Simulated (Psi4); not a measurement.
# SiH3O2 (SMILES [O][SiH2]O) at UTPSSh/def2-TZVP

Aim: the vertical doublet–quartet gap of SiH3O2 at UTPSSh/def2-TZVP, from 2 runs. 

The calculation is run with Psi4 1.11.

2 further runs of the same task are left out: 2 set aside as unsound or not needed.

## (1) Starting point

The species is SiH3O2 (6 atoms), meant as a doublet with charge 0. As SMILES, `[O][SiH2]O`. The shape is that of a PBE0-D4/def2-TZVP optimisation. This is one conformer, not always the lowest.

Bond lengths: O1–Si2 1.647 Å, Si2–O3 1.632 Å, Si2–H4 1.494 Å, Si2–H5 1.479 Å, O3–H6 0.959 Å. Angles: O1–Si2–O3 117.2°, O1–Si2–H4 98.3°, O1–Si2–H5 110.2°, O3–Si2–H4 112.7°, O3–Si2–H5 105.0°, Si2–O3–H6 119.0°, H4–Si2–H5 113.8°.

## (2) The energy at UTPSSh/def2-TZVP

Contents of h3o2si.json:

```json
{
  "schema_name": "qcschema_input",
  "schema_version": 1,
  "molecule": {
    "schema_name": "qcschema_molecule",
    "schema_version": 2,
    "symbols": ["O", "Si", "O", "H", "H", "H"],
    "geometry": [-3.15943311, -0.92653272, 0.21013755, -0.38833872, 0.30311207, -0.49775386, 1.7946729, 0.20824782, 1.67902166, 0.22109796, -1.32337521, -2.72441815, -0.66801819, 3.01260139, -1.12249732, 2.2797656, -1.3951848, 2.36801581],
    "molecular_charge": 0,
    "molecular_multiplicity": 2,
    "fix_symmetry": "c1",
    "fix_com": true,
    "fix_orientation": true
  },
  "driver": "energy",
  "model": {
    "method": "tpssh",
    "basis": "def2-TZVP"
  },
  "keywords": {
    "reference": "uks",
    "puream": true,
    "e_convergence": 1e-09,
    "d_convergence": 1e-08,
    "scf_type": "pk",
    "dft_radial_points": 99,
    "dft_spherical_points": 590,
    "maxiter": 200
  }
}
```

Run with:

```
$ psi4 --qcschema h3o2si.json -n 1 --memory 1600MB
```

stdout:

```text
[...]
  Running in c1 symmetry.
[...]
  Nuclear repulsion =  110.735256139634899
[...]
  Multiplicity = 2
[...]
  Nalpha       = 17
  Nbeta        = 16
[...]
    Number of basis functions: 117
[...]
   @UKS iter   1:  -441.46579572887009   -2.51592e-01   8.46155e-03 DIIS/ADIIS
[...]
   @UKS iter  19:  -441.84325664018974   -4.66116e-12   6.30952e-09 DIIS
[...]
   @S^2 Observed:                7.544974943E-01
[...]
    Orbital Energies [Eh]
    ---------------------
    Alpha Occupied:
       1A    -66.017869     2A    -19.105811     3A    -19.073593
       4A     -5.245970     5A     -3.593987     6A     -3.593268
       7A     -3.592063     8A     -1.006324     9A     -0.967637
      10A     -0.561422    11A     -0.468864    12A     -0.417095
      13A     -0.392835    14A     -0.375185    15A     -0.340598
      16A     -0.323014    17A     -0.316111
    Alpha Virtual:
      18A      0.003558    19A      0.023465    20A      0.066022
      21A      0.080864    22A      0.094361    23A      0.149015
      24A      0.175434    25A      0.204821    26A      0.225660
[...]
  @UKS Final Energy:  -441.84325664018974
   => Energetics <=
    Nuclear Repulsion Energy =            110.7352561396348989
    One-Electron Energy =                -830.6749837413158275
    Two-Electron Energy =                 313.5967520781625240
    DFT Exchange-Correlation Energy =     -35.5002811166713172
    Empirical Dispersion Energy =           0.0000000000000000
    VV10 Nonlocal Energy =                  0.0000000000000000
    Total Energy =                       -441.8432566401897361
[...]
 Multipole Moments:
 ------------------------------------------------------------------------------------
     Multipole            Electronic (a.u.)      Nuclear  (a.u.)        Total (a.u.)
 ------------------------------------------------------------------------------------
 L = 1.  Multiply by 2.5417464519 to convert [e a0] to [Debye]
 Dipole X            :         15.1315698          -14.5219784            0.6095914
 Dipole Y            :          0.9642531           -1.2086688           -0.2444157
 Dipole Z            :         -6.7234213            6.6658200           -0.0576013
 Magnitude           :                                                    0.6592865
[...]
```

The result, in JSON:

```text
{
 "driver": "energy",
 "model": {
  "method": "tpssh",
  "basis": "def2-TZVP"
 },
 "success": true,
 "return_result": -441.84325664018974,
 "properties": {
  "calcinfo_nbasis": 117,
  "calcinfo_nmo": 117,
  "calcinfo_nalpha": 17,
  "calcinfo_nbeta": 16,
  "calcinfo_natom": 6,
  "nuclear_repulsion_energy": 110.7352561396349,
  "return_energy": -441.84325664018974,
  "scf_one_electron_energy": -830.6749837413158,
  "scf_two_electron_energy": 313.5967520781625,
  "scf_xc_energy": -35.50028111667132,
  "scf_dipole_moment": [0.6095914235814703, -0.24441574027466717, -0.05760127212438526],
  "scf_total_energy": -441.84325664018974,
  "scf_iterations": 19
 }
}
```

It took 2.6 min on 1 thread of Intel Xeon Platinum 8375C at 2.90GHz (Ice Lake), shared host; peak memory 0.72 GiB.

## (3) The quartet

Contents of job.inp:

```
memory 1600 mb

molecule {
  0 4
  O     -1.671900    -0.490300     0.111200
  Si    -0.205500     0.160400    -0.263400
  O      0.949700     0.110200     0.888500
  H      0.117000    -0.700300    -1.441700
  H     -0.353500     1.594200    -0.594000
  H      1.206400    -0.738300     1.253100
  symmetry c1
  no_reorient
  no_com
}

set reference uks
set puream true
set e_convergence 1e-09
set d_convergence 1e-08
set scf_type pk
set dft_radial_points 99
set dft_spherical_points 590
set maxiter 200

E, wfn = energy("tpssh/def2-TZVP", return_wfn=True)
oeprop(wfn, "WIBERG_LOWDIN_INDICES", "MULLIKEN_CHARGES", "MAYER_INDICES", title="TPSSH")
print_variables()
```

Run with:

```
$ psi4 job.inp job.out -n 1
```

job.out:

```text
[...]
  Running in c1 symmetry.
[...]
  Nuclear repulsion =  110.735256126197996
[...]
  Multiplicity = 4
[...]
  Nalpha       = 18
  Nbeta        = 15
[...]
    Number of basis functions: 117
[...]
   @UKS iter   1:  -441.32081413623882   -1.06610e-01   7.08870e-03 DIIS/ADIIS
[...]
   @UKS iter  24:  -441.57499372632520   -3.01270e-12   4.14569e-09 DIIS
[...]
   @S^2 Observed:                3.759901063E+00
[...]
    Orbital Energies [Eh]
    ---------------------
    Alpha Occupied:
       1A    -66.044850     2A    -19.211913     3A    -19.101051
       4A     -5.273057     5A     -3.622277     6A     -3.620469
       7A     -3.618743     8A     -1.067169     9A     -1.026747
      10A     -0.591341    11A     -0.519491    12A     -0.489183
      13A     -0.464877    14A     -0.439211    15A     -0.404061
      16A     -0.380403    17A     -0.361070    18A     -0.058459
    Alpha Virtual:
      19A     -0.005594    20A      0.027022    21A      0.052351
      22A      0.059096    23A      0.128413    24A      0.143256
      25A      0.176230    26A      0.195599    27A      0.221072
[...]
  @UKS Final Energy:  -441.57499372632520
   => Energetics <=
    Nuclear Repulsion Energy =            110.7352561261979957
    One-Electron Energy =                -829.1900542861923213
    Two-Electron Energy =                 312.2593838375252631
    DFT Exchange-Correlation Energy =     -35.3795794038561695
    Empirical Dispersion Energy =           0.0000000000000000
    VV10 Nonlocal Energy =                  0.0000000000000000
    Total Energy =                       -441.5749937263252036
[...]
 Multipole Moments:
 ------------------------------------------------------------------------------------
     Multipole            Electronic (a.u.)      Nuclear  (a.u.)        Total (a.u.)
 ------------------------------------------------------------------------------------
 L = 1.  Multiply by 2.5417464519 to convert [e a0] to [Debye]
 Dipole X            :         14.4218944          -14.5219784           -0.1000839
 Dipole Y            :          1.2668756           -1.2086688            0.0582068
 Dipole Z            :         -7.1123759            6.6658199           -0.4465559
 Magnitude           :                                                    0.4613209
[...]
  Mulliken Charges: (a.u.)
   Center  Symbol    Alpha    Beta     Spin     Total
       1     O     4.62849  3.36681  1.26168  0.00470
       2    SI     7.57263  6.59407  0.97856 -0.16670
       3     O     4.14719  4.06981  0.07738 -0.21701
       4     H     0.58075  0.27245  0.30830  0.14680
       5     H     0.53357  0.38719  0.14638  0.07924
       6     H     0.53737  0.30966  0.22771  0.15297
   Total alpha = 18.00000, Total beta = 15.00000, Total charge =  0.00000
  Mayer Bond Indices:
[...]
```

It took 2.7 min on 1 thread of Intel Xeon Platinum 8375C at 2.90GHz (Ice Lake), shared host; peak memory 0.71 GiB.

## (4) Outcome

Level: UTPSSh/def2-TZVP.

```
                                        quantity          value
                           doublet: total energy  -441.84326 Eh
                          doublet: dipole moment         1.68 D
     doublet: HOMO energy (highest over α and β)       -8.22 eV
      doublet: LUMO energy (lowest over α and β)       -5.40 eV
                                   doublet: ⟨S²⟩          0.754
                           quartet: total energy  -441.57499 Eh
                          quartet: dipole moment         1.17 D
     quartet: HOMO energy (highest over α and β)       -1.59 eV
                                   quartet: ⟨S²⟩          3.760
vertical energy of the quartet above the doublet       7.300 eV
```

What this shows: At this shape the quartet lies 7.30 eV (168 kcal/mol) above the doublet.
